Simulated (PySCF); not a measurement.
Species: C4H6N2.
Numbering: `[CH3:1][c:2]1[n:3][cH:4][cH:5][nH:6]1` (hydrogens: H7, H8, H9 on C1; H10 on C4; H11 on C5; H12 on N6)

Computed with PySCF at wB97X-D/pcSseg-2, non-relativistic, on one gas-phase PBE0-D3(BJ)/def2-TZVP geometry that isn't relaxed in the solvent. The solvent is an IEF-PCM continuum (cavity from Bondi-type radii × 1.2). The model holds no explicit solvent molecules, cavitation or dispersion.

Gas phase at wB97X-D/pcSseg-2: HOMO -8.20 eV, LUMO 2.02 eV, dipole 3.72 D.

Q: What does the continuum do to the energy, the frontier levels and the dipole at wB97X-D/pcSseg-2 in chloroform?

A: 
```json
{"solvent": "chloroform", "ε": "4.711", "E(solvent) − E(gas) (kJ/mol)": "-26.98", "polarisation term (kJ/mol)": "-31.86", "distortion of the solute (kJ/mol)": "4.88", "HOMO (eV)": "-8.25", "LUMO (eV)": "2.44", "dipole (D)": "4.78"}
```

Polarisation term: ½ Σ q·V over the induced surface charges. Distortion: the rise of the solute's own energy as its density leaves the gas-phase optimum.

Q: Which radius a makes the point-dipole formula ΔE = −[(ε − 1)/(2ε + 1)]·μ²/a³ give the value in chloroform, with the gas-phase dipole?

A: μ = 1.465 au and |ΔE| = 0.01028 Eh give a = 2.23 Å; the farthest nucleus lies 2.91 Å from the centroid of the nuclei, so such a sphere wouldn't even hold the nuclei. The formula assumes a rigid point dipole at the centre of a sphere.

Note: wB97X-D ran without an empirical dispersion term, which enters the total energy and its gradient alone.

Of two timed runs behind this (wB97X-D/pcSseg-2 NMR shielding; inputs of 12 atoms), the shorter needed 47 s of wall time and the longer 48 s, on one thread of AMD EPYC 7R43. The hosts were shared, so the times are rough.
